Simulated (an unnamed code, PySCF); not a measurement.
Dimer: H2O (SMILES O) (first 3 atoms) with C2H4 (SMILES C=C); geometry from B3LYP-D3(BJ)/def2-TZVP.
(charge 0, multiplicity 1):
```xyz
9

O      0.1368     0.0734    -0.5066
H     -0.6768     0.5221    -0.7576
H      0.1165     0.0402     0.4589
C     -0.3149    -0.5844     2.8146
C      0.3134     0.5830     2.8648
H     -1.3944    -0.6533     2.8764
H      0.2248    -1.5182     2.7135
H      1.3930     0.6522     2.8070
H     -0.2267     1.5163     2.9696
```

Counterpoise-corrected where a basis set is named; no monomer relaxation. Rows marked so take none.

Frozen-core correlation. CBS: X⁻³ extrapolation of the correlation energy, Hartree–Fock from the larger set. Rows in 6-31G* carry no dispersion term and start afresh at each structure (6-31G* with six Cartesian d functions). MP2/6-31G* freezes PySCF's default core.

The values were computed with the unnamed code (Gaussian orbitals); PySCF for 6-31G* rows.

### Question
Predict the interaction energy from MP2/6-31G* (no counterpoise).

### Answer
-3.1 kcal/mol

### Question
What is the computed interaction energy (MP2/CBS(aug-cc-pVTZ, aug-cc-pVQZ) + ΔCCSD(T)/aug-cc-pVDZ)?

### Answer
-2.4 kcal/mol

### Question
Give the interaction energy at the level SCS-MP2/aug-cc-pVQZ.

### Answer
-2.1 kcal/mol

The unnamed code is a first-principles code.
